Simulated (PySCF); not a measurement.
Predicted microwave data (PBE0-D3(BJ)/def2-SVP geometry optimisation, gas phase in PySCF 2.14.0) for one isomer of C3H4F2:

* Rotational constants: A = 9044, B = 3812, C = 2728 MHz
* Dipole components: |μa| = 0.24 D, |μb| = 0.60 D, |μc| = 0.00 D
* Inertial defect: -3.18 u·Å²
* κ: -0.66

Question: Which structure is it? (One computed conformer of each.)
A. `F[C@@H]1C[C@H]1F`
B. `[CH2:1]=[C:2]([F:3])[CH2:4][F:5]` with C1–C2–C4–F5 0°
C. `F[C@@H]1C[C@@H]1F`
D. `C/C(F)=C\F`
E. `[F:1]/[CH:2]=[CH:3]\[CH2:4][F:5]` with C2–C3–C4–F5 128°
F. `[CH2:1]=[CH:2][CH:3]([F:4])[F:5]` with C1–C2–C3–F4 -128°

Answer: D. It is C/C(F)=C\F, an asymmetric top, point group Cs. The candidates at the same level (rigid rotor, commonest isotopes):

```csv
SMILES,A (MHz),B (MHz),C (MHz),μa (D),μb (D),μc (D),Δ (u·Å²),point group,rotor
C=C(F)CF,9557,3828,2781,0.03,0.45,0.00,-3.21,Cs,asymmetric top
F[C@@H]1C[C@H]1F,11617,3583,3088,0.00,1.03,0.00,-20.90,C2,asymmetric top
C/C(F)=C\F,9044,3812,2728,0.24,0.60,0.00,-3.18,Cs,asymmetric top
F/C=C\CF,14105,2629,2386,1.09,1.13,0.93,-16.29,C1,near-prolate asymmetric top
C=CC(F)F,9000,4207,3116,1.49,0.63,1.16,-14.07,C1,asymmetric top
F[C@@H]1C[C@@H]1F,8020,4998,3695,0.00,2.38,1.09,-27.36,Cs,asymmetric top
```

`C=C(F)CF` has A 6 % too high; `F/C=C\CF` has A 56 % too high; `F[C@@H]1C[C@H]1F` has A 28 % too high; `F[C@@H]1C[C@@H]1F` has C 35 % too high; `C=CC(F)F` has C 14 % too high. In the right answer the mirror of this Cs structure is the ab plane, so μc vanishes by symmetry. No structure here is proved a minimum.

Timing: 6 timed runs behind this (PBE0-D3(BJ)/def2-SVP geometry optimisation; inputs of 9 atoms) took 15 to 48 s of wall time each (median 21 s), on one thread of various Arm Neoverse and Intel Xeon processors (where recorded). Some hosts were shared with other jobs.
